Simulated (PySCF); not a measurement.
CH5Si (SMILES C[SiH2-]), charge -1, singlet, at the geometry of the source list (in this run its highest filled SCF level lies above zero, so its values depend strongly on the basis, on diffuse functions most of all); CISD/def2-SV(P) in PySCF.

PySCF was given this input:
```python
from pyscf import gto, scf, ci

mol = gto.M(
    atom='''
C     0.00000000    0.19874800   -0.78725300
Si    0.00000000    0.19874800    1.09291600
H     0.00000000   -0.82101400   -1.17915000
H    -0.88314000    0.70862900   -1.17915000
H     0.88314000    0.70862900   -1.17915000
H    -1.20484400   -0.49686900    1.61589500
H     1.20484400   -0.49686900    1.61589500
''',
    basis='def2-sv(p)',
    charge=-1,
    verbose=4,
)

mf = scf.RHF(mol)
mf.kernel()

myci = ci.CISD(mf)
myci.kernel()
print('E(CISD) = %.10f' % myci.e_tot)
```

Q: Predict the main parts of the log of this PySCF run.

A: 
```
PySCF version 2.14.0

[INPUT] verbose = 4
[INPUT] num. atoms = 7
[INPUT] num. electrons = 26
[INPUT] charge = -1
[INPUT] spin (= nelec alpha-beta = 2S) = 0
[INPUT] symmetry False subgroup None
[INPUT] Mole.unit = angstrom
[INPUT] Symbol           X                Y                Z      unit          X                Y                Z       unit  Magmom
[INPUT]  1 C      0.000000000000   0.198748000000  -0.787253000000 AA    0.000000000000   0.375579287805  -1.487692560742 Bohr   0.0
[INPUT]  2 Si     0.000000000000   0.198748000000   1.092916000000 AA    0.000000000000   0.375579287805   2.065311917155 Bohr   0.0
[INPUT]  3 H      0.000000000000  -0.821014000000  -1.179150000000 AA    0.000000000000  -1.551491604434  -2.228270559781 Bohr   0.0
[INPUT]  4 H     -0.883140000000   0.708629000000  -1.179150000000 AA   -1.668892729648   1.339114733924  -2.228270559781 Bohr   0.0
[INPUT]  5 H      0.883140000000   0.708629000000  -1.179150000000 AA    1.668892729648   1.339114733924  -2.228270559781 Bohr   0.0
[INPUT]  6 H     -1.204844000000  -0.496869000000   1.615895000000 AA   -2.276825182825  -0.938946329787   3.053598996054 Bohr   0.0
[INPUT]  7 H      1.204844000000  -0.496869000000   1.615895000000 AA    2.276825182825  -0.938946329787   3.053598996054 Bohr   0.0

nuclear repulsion = 55.6378959245586
number of shells = 24
number of NR pGTOs = 80
number of NR cGTOs = 42
basis = def2-sv(p)
ecp = {}

******** <class 'pyscf.scf.hf.RHF'> ********
method = RHF
initial guess = minao
damping factor = 0
level_shift factor = 0
DIIS = <class 'pyscf.scf.diis.CDIIS'>
diis_start_cycle = 1
diis_space = 8
diis_damp = 0
SCF conv_tol = 1e-09
SCF conv_tol_grad = None
SCF max_cycles = 50
direct_scf = True
direct_scf_tol = 1e-13
Set gradient conv threshold to 3.16228e-05
Initial guess from minao.
init E= -329.368886422441
  HOMO = -0.111988148822688  LUMO = 0.104574415702326  gap/eV = 5.89297
cycle= 1 E= -329.472598275793  delta_E= -0.104  |g|= 0.25  |ddm|= 2.37
  HOMO = 0.0373966331083739  LUMO = 0.34403276662177  gap/eV = 8.34399
cycle= 2 E= -329.501706767083  delta_E= -0.0291  |g|= 0.0709  |ddm|= 0.663
  HOMO = -0.00057661329619707  LUMO = 0.341729007090134  gap/eV = 9.31461
cycle= 3 E= -329.503797150679  delta_E= -0.00209  |g|= 0.0214  |ddm|= 0.125
  HOMO = 0.00185324549142907  LUMO = 0.344559852326215  gap/eV = 9.32552
cycle= 4 E= -329.504055980053  delta_E= -0.000259  |g|= 0.00545  |ddm|= 0.0708
  HOMO = 0.00258880782960746  LUMO = 0.344087867834486  gap/eV = 9.29266
cycle= 5 E= -329.504071519568  delta_E= -1.55e-05  |g|= 0.00164  |ddm|= 0.0148
  HOMO = 0.0025524101477381  LUMO = 0.344131874310544  gap/eV = 9.29485
cycle= 6 E= -329.504074024537  delta_E= -2.5e-06  |g|= 0.000353  |ddm|= 0.00846
  HOMO = 0.00248461121064469  LUMO = 0.344136799872277  gap/eV = 9.29683
cycle= 7 E= -329.504074182798  delta_E= -1.58e-07  |g|= 6.3e-05  |ddm|= 0.00258
  HOMO = 0.00248657111009409  LUMO = 0.344138243876554  gap/eV = 9.29682
cycle= 8 E= -329.504074188549  delta_E= -5.75e-09  |g|= 1.75e-05  |ddm|= 0.000561
  HOMO = 0.00248741760736992  LUMO = 0.344138842656697  gap/eV = 9.29681
cycle= 9 E= -329.504074189071  delta_E= -5.21e-10  |g|= 4.9e-06  |ddm|= 0.0002
  HOMO = 0.00248742825340376  LUMO = 0.344138942876291  gap/eV = 9.29681
Extra cycle  E= -329.504074189102  delta_E= -3.1e-11  |g|= 2.5e-06  |ddm|= 3.6e-05
converged SCF energy = -329.504074189102

******** <class 'pyscf.ci.cisd.RCISD'> ********
CISD nocc = 13, nmo = 42
max_cycle = 50
direct = 0
conv_tol = 1e-09
max_cycle = 50
max_space = 12
lindep = 0
nroots = 1
Init t2, MP2 energy = -0.22951139923566
RCISD converged
E(RCISD) = -329.7464633795528  E_corr = -0.2423891904512017
E(CISD) = -329.7464633796
```
